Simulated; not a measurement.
Someone proposes this structure and relaxes it. HO2 (intended: SMILES [O]O), bond O1-H3 stretched by 1.4 A.

```xyz
3

O      0.1974     0.7462     0.0546
O      1.3456     0.1306     0.0226
H     -1.5429    -0.8768    -0.0772
```
Charge 0, spin multiplicity 2.

Problem. Does this structure survive relaxation with Hartree-Fock/def2-TZVP, unrestricted, and what comes out?

Solution. After 21 energy evaluations the energy has fallen by 18.9 kcal/mol and it ends as separated O2 + H (closest contact O1···H3 4.6 Å). The end point (Cs): very flat minimum (lowest mode 4 cm⁻¹; its symmetry is not resolved).

Final geometry:
```xyz
3

O      0.9503     1.2062     0.0945
O      1.7799     0.3991     0.0459
H     -2.7302    -1.6053    -0.1404
```

Another start of this set ends 35.6 kcal/mol lower at this level (the intended structure, SMILES [O]O; Cs). <S²> is 1.79 against 0.75 for a pure state, so the energy is that of a mixture of spin states. Which piece holds the spin is not read from the run. Distances between the pieces and their soft modes are only loosely converged. Bonds are judged by distance (1.2 times the sum of covalent radii, 1.32 for bridging hydrogen, 1.5 where pieces are held stiffly; atoms across a flat four-ring of two O, N, S or halogen bridges, and doubly bridged s-block atoms, are not joined).
